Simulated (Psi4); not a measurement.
# CCSD(T)/cc-pVDZ run of CH7AlSi (SMILES [CH3][AlH][SiH3])

Aim: the energy change on altering one bond length of CH7AlSi at CCSD(T)/cc-pVDZ, from 2 runs. 

The results are computed with Psi4 1.11.

### Step 1. Starting point

CH7AlSi: 10 atoms, total charge 0, spin state singlet. SMILES: `[CH3][AlH][SiH3]`. The shape is that of a PBE0-D4/def2-TZVP optimisation.

Bond lengths: C1–Al2 1.953 Å, Al2–Si3 2.461 Å, C1–H4 1.096 Å, C1–H5 1.092 Å, C1–H6 1.096 Å, Al2–H7 1.593 Å, Si3–H8 1.494 Å, Si3–H9 1.494 Å, Si3–H10 1.490 Å. Some angles: C1–Al2–Si3 120.6°, C1–Al2–H7 118.9°, Si3–Al2–H7 120.4°, Al2–C1–H4 110.5°, Al2–C1–H5 113.7°, Al2–C1–H6 110.2°, Al2–Si3–H8 110.9°, Al2–Si3–H9 110.7°, Al2–Si3–H10 114.1°, H4–C1–H5 108.0°.

### Step 2. A single-point energy at CCSD(T)/cc-pVDZ

ch7alsi.xyz reads:

```xyz
10
CH7AlSi
C     -1.428400     0.967200    -0.792400
Al     0.409100     0.309500    -0.720900
Si     1.161700    -1.107300     1.145400
H     -1.909200     0.659300    -1.727500
H     -2.050600     0.624100     0.036600
H     -1.438000     2.063000    -0.790400
H      1.416900     0.709200    -1.887700
H      0.334900    -2.347600     1.241000
H      1.000200    -0.395000     2.448500
H      2.586600    -1.533600     1.050400
```

ch7alsi_ase.py reads:

```python
import numpy as np
from ase.calculators.psi4 import Psi4
from ase.io import read

a = read('ch7alsi.xyz')
calc = Psi4(atoms=a, method='ccsd(t)', basis='cc-pVDZ', memory='2200MB', num_threads=1, charge=0, multiplicity=1, label='ch7alsi')
calc.psi4.set_options({'puream': True, 'e_convergence': 1e-09, 'd_convergence': 1e-08, 'scf_type': 'pk', 'num_frozen_docc': 11})
a.calc = calc

print(f'energy: {a.get_potential_energy():.6f} eV')
```

Run with:

```
python ch7alsi_ase.py
```

ch7alsi.dat:

```text
[...]
  Running in c1 symmetry.
[...]
  Nuclear repulsion =  127.815678252016326
[...]
  Multiplicity = 1
[...]
  Nalpha       = 20
  Nbeta        = 20
[...]
    Number of basis functions: 85
[...]
   @RHF iter   1:  -572.68185524584044   -8.83111e-01   4.29232e-03 ADIIS/DIIS
[...]
   @RHF iter  10:  -572.77815666778338   -6.70752e-12   4.36136e-09 DIIS
[...]
    Orbital Energies [Eh]
    ---------------------
    Doubly Occupied:
       1A    -68.760306     2A    -58.470899     3A    -11.203274
       4A     -6.111538     5A     -4.888509     6A     -4.217413
       7A     -4.217339     8A     -4.216917     9A     -3.203333
      10A     -3.200453    11A     -3.200308    12A     -0.924208
      13A     -0.708521    14A     -0.548059    15A     -0.541298
      16A     -0.530095    17A     -0.470439    18A     -0.469287
      19A     -0.412685    20A     -0.361054
[...]
  @RHF Final Energy:  -572.77815666778338
   => Energetics <=
    Nuclear Repulsion Energy =            127.8156782520163262
    One-Electron Energy =               -1047.8757979813026395
    Two-Electron Energy =                 347.2819630615028927
    Total Energy =                       -572.7781566677833780
[...]
 Multipole Moments:
 ------------------------------------------------------------------------------------
     Multipole            Electronic (a.u.)      Nuclear  (a.u.)        Total (a.u.)
 ------------------------------------------------------------------------------------
 L = 1.  Multiply by 2.5417464519 to convert [e a0] to [Debye]
 Dipole X            :          2.1199355           -2.4225707           -0.3026352
 Dipole Y            :         -0.1160100            0.3413707            0.2253607
 Dipole Z            :         -0.9819976            0.7769082           -0.2050894
 Magnitude           :                                                    0.4294615
[...]
      * MP2 total energy                      = -573.097085162330131
[...]
      * CCSD total energy                     = -573.154808966673386
[...]
      * CCSD(T) total energy                  = -573.164204280928175
```

On the terminal:

```text
energy: -15596.592418 eV
```

It took 49 s on 1 thread of Intel Xeon Platinum 8175M at 2.50GHz (Skylake/Cascade Lake), shared host; peak memory 0.56 GiB.

### Step 3. The distorted shape, same level

ch7alsi.xyz reads:

```xyz
10
CH7AlSi
C     -1.379947     0.753499    -1.183350
Al     0.457553     0.095799    -1.111850
Si     1.210153    -1.321001     0.754450
H     -1.860747     0.445599    -2.118450
H     -2.002147     0.410399    -0.354350
H     -1.389547     1.849299    -1.181350
H      1.465353     0.495499    -2.278650
H      0.383353    -2.561301     0.850050
H      1.000200    -0.395000     2.448500
H      2.635053    -1.747301     0.659450
```

run_ase.py reads:

```python
import numpy as np
from ase.calculators.psi4 import Psi4
from ase.io import read

mol = read('ch7alsi.xyz')
calc = Psi4(atoms=mol, method='ccsd(t)', basis='cc-pVDZ', memory='2200MB', num_threads=1, charge=0, multiplicity=1, label='calc')
calc.psi4.set_options({'puream': True, 'e_convergence': 1e-09, 'd_convergence': 1e-08, 'scf_type': 'pk', 'num_frozen_docc': 11})
mol.calc = calc

print(f'energy: {mol.get_potential_energy():.6f} eV')
```

Run with:

```
python run_ase.py
```

calc.dat:

```text
[...]
  Running in c1 symmetry.
[...]
  Nuclear repulsion =  126.361924282538126
[...]
  Multiplicity = 1
[...]
  Nalpha       = 20
  Nbeta        = 20
[...]
    Number of basis functions: 85
[...]
   @RHF iter   1:  -572.64138687028844   -9.83762e-01   4.29649e-03 DIIS/ADIIS
[...]
   @RHF iter  10:  -572.74031654919804   -1.03455e-11   5.81312e-09 DIIS
[...]
    Orbital Energies [Eh]
    ---------------------
    Doubly Occupied:
       1A    -68.792005     2A    -58.478209     3A    -11.206250
       4A     -6.137144     5A     -4.895489     6A     -4.243042
       7A     -4.242679     8A     -4.242383     9A     -3.210324
      10A     -3.207482    11A     -3.207284    12A     -0.926848
      13A     -0.696563    14A     -0.550694    15A     -0.543852
      16A     -0.533907    17A     -0.479525    18A     -0.422699
      19A     -0.411096    20A     -0.362873
[...]
  @RHF Final Energy:  -572.74031654919804
   => Energetics <=
    Nuclear Repulsion Energy =            126.3619242825381264
    One-Electron Energy =               -1044.6237866491064779
    Two-Electron Energy =                 345.5215458173703382
    Total Energy =                       -572.7403165491980417
[...]
 Multipole Moments:
 ------------------------------------------------------------------------------------
     Multipole            Electronic (a.u.)      Nuclear  (a.u.)        Total (a.u.)
 ------------------------------------------------------------------------------------
 L = 1.  Multiply by 2.5417464519 to convert [e a0] to [Debye]
 Dipole X            :          2.1761292           -2.4642618           -0.2881325
 Dipole Y            :         -0.4345468            0.5252483            0.0907016
 Dipole Z            :         -1.6708330            1.1132986           -0.5575344
 Magnitude           :                                                    0.6341070
[...]
      * MP2 total energy                      = -573.060339727056316
[...]
      * CCSD total energy                     = -573.120284259643881
[...]
      * CCSD(T) total energy                  = -573.130305598279847
```

On the terminal:

```text
energy: -15595.669988 eV
```

It took 51 s on 1 thread of Intel Xeon Platinum 8175M at 2.50GHz (Skylake/Cascade Lake), shared host; peak memory 0.57 GiB.

### Step 4. What came out

At CCSD(T)/cc-pVDZ, 11 core orbitals frozen:

| quantity | value |
| --- | --- |
| first shape: total energy | -573.16420 Eh |
| first shape: HOMO energy (Hartree–Fock orbitals) | -9.82 eV |
| first shape: LUMO energy (Hartree–Fock orbitals) | 1.05 eV |
| first shape: HOMO–LUMO gap (Hartree–Fock orbitals) | 10.88 eV |
| first shape: correlation energy (11 core orbitals frozen) | -386.0 mEh |
| first shape: (T) correction | -9.40 mEh |
| first shape: T1 diagnostic | 0.011 |
| distorted shape: total energy | -573.13031 Eh |
| distorted shape: HOMO energy (Hartree–Fock orbitals) | -9.87 eV |
| distorted shape: LUMO energy (Hartree–Fock orbitals) | 0.85 eV |
| distorted shape: HOMO–LUMO gap (Hartree–Fock orbitals) | 10.72 eV |
| distorted shape: correlation energy (11 core orbitals frozen) | -390.0 mEh |
| distorted shape: (T) correction | -10.02 mEh |
| distorted shape: T1 diagnostic | 0.013 |
| energy change with the Si3–H9 bond stretched from 1.494 to 1.942 Å | 0.922 eV |

With the Si3–H9 bond stretched from 1.494 to 1.942 Å the energy rises by 0.92 eV (21.3 kcal/mol). The first shape isn't relaxed at this level, so the change isn't measured from a minimum. The triples (first shape) make up 2.4 % of the correlation energy. The triples (distorted shape) make up 2.6 % of the correlation energy.
